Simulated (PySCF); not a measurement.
Complexes of hydrogen sulfide

Gas-phase complexes of hydrogen sulfide, each in one structure from a short search with a few starts, optimised by PBE0-D3(BJ)/def2-SVPD or PBE0-D3(BJ)/def2-TZVPD; other ways of binding may lie lower. Energies in kcal/mol, wB97M-D3(BJ)/def2-TZVPD, counterpoise-corrected (PySCF): interaction is complex less parts frozen as they stand in it, binding adds what it costs to deform them. Contacts are written partner···hydrogen sulfide; electrostatic, Pauli and orbital are terms of the uncorrected same energy, whose rest is dispersion or correlation.

Frequency runs check only 2 of the 5 structures; an imaginary mode is left, so that the point isn't a minimum, in the complex with ammonia (16i cm⁻¹). 2 further partners within 0.25 kcal/mol of a listed one are not ranked.

Order these partners of hydrogen sulfide by binding energy, strongest first: ammonia, sulfur trioxide, formic acid, sulfur difluoride, acetylene.

sulfur trioxide (-7.6), formic acid (-5.3), ammonia (-3.3), sulfur difluoride (-2.8), acetylene (-1.6).
```json
{"partner": "sulfur trioxide", "contact": "S···S", "distance (Å)": "2.68", "binding": "-7.6", "interaction": "-10.6", "electrostatic": "-28.1", "Pauli": "43.4", "orbital": "-23.8"}
{"partner": "formic acid", "contact": "H···S", "distance (Å)": "2.36", "binding": "-5.3", "interaction": "-5.6", "electrostatic": "-10.7", "Pauli": "12.1", "orbital": "-5.7"}
{"partner": "ammonia", "contact": "N···H", "distance (Å)": "2.12", "binding": "-3.3", "interaction": "-3.4", "electrostatic": "-8.0", "Pauli": "9.3", "orbital": "-4.1"}
{"partner": "sulfur difluoride", "contact": "S···S", "distance (Å)": "3.03", "binding": "-2.8", "interaction": "-3.0", "electrostatic": "-10.9", "Pauli": "15.3", "orbital": "-6.2"}
{"partner": "acetylene", "contact": "C···H", "distance (Å)": "2.84", "binding": "-1.6", "interaction": "-1.6", "electrostatic": "-1.9", "Pauli": "1.6", "orbital": "-0.5"}
```

Run times: 9 timed runs behind this (inputs of 5 to 8 atoms) took 6.3 s to 5.4 min of wall time each (median 32 s), on one thread of various AMD EPYC, Arm Neoverse and Intel Xeon processors. The hosts were shared, so the times are rough.
